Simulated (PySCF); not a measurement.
Gas-phase reaction: 6 CH₂ = C₂H₆ + C₄H₆ (cyclic)

Method: PySCF energies plus ideal-gas RRHO corrections (1 bar). Table values come from the NASA 1993 polynomials. † marks an energy on the PBE0/def2-TZVP geometry and frequencies; other levels use their own. MP2 and CCSD(T) freeze the core. 6-31G* has spherical d functions here. Open shells (unrestricted): CH₂ (multiplicity 3); the rest are closed-shell singlets. B3LYP is the form with VWN-RPA correlation. MP2 isn't extrapolated to the basis-set limit; its ΔH°(298 K) is -2211.9 kJ in def2-SVP and -2275.6 kJ in def2-TZVPP. CCSD(T) isn't extrapolated to the basis-set limit; its ΔH°(298 K) is -2166.8 kJ in def2-SVP and -2207.0 kJ in def2-TZVPP. The harmonic model lacks anharmonicity and excited electronic states, which grow with temperature; levels with a mode under 35 cm⁻¹ are left out. Internal rotation in C₂H₆ is treated as a harmonic vibration of one conformer, which makes the entropy rough. The table's entry may be an old estimate for CH₂, C₄H₆ (cyclic) (not checked at source).

| level | ΔH°(298 K), kJ | minus table | ΔG°(1000 K), kJ |
|---|---|---|---|
| table | -2259.9 | - | -1559.1 |
| B3LYP/6-31G* | -2259.8 | 0.1 | -1551.0 |
| B3LYP/def2-TZVP† | -2201.3 | 58.6 | -1494.0 |
| CCSD(T)/def2-SVP† | -2166.8 | 93.1 | -1459.5 |
| CCSD(T)/def2-TZVPP† | -2207.0 | 52.9 | -1499.7 |
| M06-2X/def2-TZVP† | -2216.6 | 43.3 | -1509.2 |
| MP2/def2-SVP† | -2211.9 | 48.0 | -1504.5 |
| MP2/def2-TZVPP† | -2275.6 | -15.7 | -1568.3 |
| PBE/def2-SVP | -2336.3 | -76.4 | -1629.9 |
| PBE0/def2-QZVP† | -2225.6 | 34.3 | -1518.3 |
